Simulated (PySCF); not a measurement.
A GIAO shielding run with PySCF (density fitting, non-relativistic, gas phase) on SMILES CN(C)c1ccccc1, C8H11N:

```
{"job": {"kind": "nmr", "xc": "PBE0", "basis": "pcSseg-1"}, "charge": 0, "multiplicity": 1}
C     -2.061429     0.949394    -0.716526
N     -1.327389    -0.017609     0.064408
C     -1.978240    -1.282518     0.310766
C      0.051950     0.046030     0.093098
C      0.741055     1.174319    -0.372060
C      2.117394     1.252420    -0.294558
C      2.860504     0.214290     0.238903
C      2.195471    -0.909094     0.697363
C      0.819404    -0.998353     0.626698
H     -3.127343     0.755451    -0.618263
H     -1.799487     0.913800    -1.781634
H     -1.873046     1.957422    -0.343952
H     -3.055929    -1.151444     0.238689
H     -1.752942    -1.631957     1.319923
H     -1.674386    -2.056522    -0.405666
H      0.206109     2.006386    -0.799873
H      2.614418     2.139054    -0.662381
H      3.936542     0.278589     0.292824
H      2.754940    -1.734426     1.114718
H      0.347255    -1.894556     0.994489
```

Hardware: 1 thread of an Arm Neoverse V2, shared host. The job also computes population analyses, field gradients, ring-centre shieldings.

Question: How large is the calculation?

Answer: 66 electrons, 208 basis functions and 1066 auxiliary functions.

Question: How long does it take?

Answer: 37 s of wall time, with 13 SCF cycles and 5 response iterations. Times on a shared host scatter by some tens of per cent.
